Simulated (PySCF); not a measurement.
# MP2/STO-6G run of BH2F (SMILES [H]B([H])F)

What is the vertical ionisation energy of BH2F at MP2/STO-6G? 

The results are computed with PySCF 2.14.0.

9 further runs of the same task are left out: 9 set aside as unsound or not needed.

### 1 Starting point

BH2F has 4 atoms, charge 0, and is taken as a singlet. SMILES: `[H]B([H])F`. The coordinates come from a GFN2-xTB relaxation.

Bond lengths: B1–F4 1.306 Å, B1–H2 1.171 Å, B1–H3 1.171 Å. Angles: H2–B1–F4 117.3°, H3–B1–F4 117.3°, H2–B1–H3 125.4°.

### 2 The energy at MP2/STO-6G

File run.py:

```python
from pyscf import gto, scf, mp

molecule = gto.M(
    atom='B 0.029990 0.049200 0.000600; H 1.198420 -0.033970 0.015630; H -0.578270 1.050180 -0.019450; F -0.650140 -1.065400 0.003230',
    verbose=3,
    max_memory=1860,
    basis='sto-6g',
)

calc0 = scf.RHF(molecule)
calc0.conv_tol = 1e-10
calc0.kernel()
if not calc0.converged:
    calc0 = calc0.newton().run(calc0.mo_coeff, calc0.mo_occ)

pt = mp.MP2(calc0, frozen=2).run()
etot = pt.e_tot
print('E(%s) = %.9f' % ('MP2', etot))
```

Run with:

```console
$ OMP_NUM_THREADS=1 python run.py
```

Output:

```text
converged SCF energy = -124.785265133993
E(RMP2) = -124.846401584937  E_corr = -0.0611364509441033
E(SCS-RMP2) = -124.850430549366  E_corr = -0.0651654153728638
E(MP2) = -124.846401585
```

Run time: 0.62 s. Hardware: 1 thread of Intel Xeon Platinum 8488C (Sapphire Rapids), shared host; peak memory 0.12 GiB.

### 3 The doublet cation, same level

File run.py:

```python
from pyscf import gto, scf, mp

mol = gto.M(
    atom=[
    ('B', (0.029990, 0.049200, 0.000600)),
    ('H', (1.198420, -0.033970, 0.015630)),
    ('H', (-0.578270, 1.050180, -0.019450)),
    ('F', (-0.650140, -1.065400, 0.003230)),
],
    spin=1,
    basis='sto-6g',
    charge=1,
    verbose=4,
    max_memory=1860,
)

calc0 = scf.UHF(mol)
calc0.conv_tol = 1e-10
calc0.kernel()
if not calc0.converged:
    calc0 = calc0.newton().run(calc0.mo_coeff, calc0.mo_occ)

pt = mp.MP2(calc0, frozen=2).run()
e_final = pt.e_tot
print(f'total energy: {e_final:.8f} hartree')
```

Run with:

```console
$ OMP_NUM_THREADS=1 python run.py
```

Output:

```text
PySCF version 2.14.0

[INPUT] num. atoms = 4
[INPUT] num. electrons = 15
[INPUT] charge = 1
[INPUT] spin (= nelec alpha-beta = 2S) = 1
[INPUT] symmetry False subgroup None
[INPUT] Mole.unit = angstrom
[INPUT] Symbol           X                Y                Z      unit          X                Y                Z       unit  Magmom
[INPUT]  1 B      0.029990000000   0.049200000000   0.000600000000 AA    0.056672886476   0.092974525329   0.001133835675 Bohr   0.0
[INPUT]  2 H      1.198420000000  -0.033970000000   0.015630000000 AA    2.264685582201  -0.064193996451   0.029536419327 Bohr   0.0
[INPUT]  3 H     -0.578270000000   1.050180000000  -0.019450000000 AA   -1.092771926052   1.984552581496  -0.036755173123 Bohr   0.0
[INPUT]  4 F     -0.650140000000  -1.065400000000   0.003230000000 AA   -1.228586542625  -2.013314213112   0.006103815382 Bohr   0.0

nuclear repulsion = 27.5083481838548
number of shells = 8
number of NR pGTOs = 72
number of NR cGTOs = 12
basis = sto-6g
ecp = {}

[... 81 lines left out ...]
converged SCF energy = -124.410415329149  <S^2> = 0.76023636  2S+1 = 2.0102103
[... 1 line left out ...]
******** <class 'pyscf.mp.ump2.UMP2'> ********
nocc = (np.int64(6), np.int64(5)), nmo = (10, 10)
frozen orbitals 2
E(UMP2) = -124.461768052587  E_corr = -0.0513527234385143
E(SCS-UMP2) = -124.46361035652  E_corr = -0.053195027371326
E_corr(same-spin) = -0.00972489317872055
E_corr(oppo-spin) = -0.0416278302597937
total energy: -124.46176805 hartree
```

Wall time 0.66 s (1 thread of Intel Xeon Platinum 8488C (Sapphire Rapids), shared host); peak memory 0.12 GiB.

### 4 Results

At MP2/STO-6G, 2 core orbitals frozen:

```
                                                                  quantity          value
                                                singlet BH2F: total energy  -124.84640 Eh
                        singlet BH2F: dipole moment (Hartree–Fock density)         0.25 D
                         singlet BH2F: HOMO energy (Hartree–Fock orbitals)      -11.23 eV
                         singlet BH2F: LUMO energy (Hartree–Fock orbitals)        7.33 eV
                       singlet BH2F: HOMO–LUMO gap (Hartree–Fock orbitals)       18.56 eV
                 singlet BH2F: correlation energy (2 core orbitals frozen)      -61.1 mEh
                                              doublet cation: total energy  -124.46177 Eh
doublet cation: HOMO energy (Hartree–Fock orbitals) (highest over α and β)      -22.72 eV
 doublet cation: LUMO energy (Hartree–Fock orbitals) (lowest over α and β)       -8.46 eV
               doublet cation: correlation energy (2 core orbitals frozen)      -51.4 mEh
                         doublet cation: ⟨S²⟩ of the reference determinant          0.760
                        vertical ionisation energy (to the doublet cation)      10.466 eV
```

What this shows: Removing an electron at fixed nuclei costs 10.47 eV (1010 kJ/mol). In a minimal basis such a difference can be off by several eV, whatever the method. Mulliken charges (singlet BH2F) of the mean-field density run from -0.19 on F4 to +0.35 on B1. Mulliken charges (doublet cation) of the mean-field density run from +0.13 on H2 to +0.46 on B1; they depend strongly on the basis.
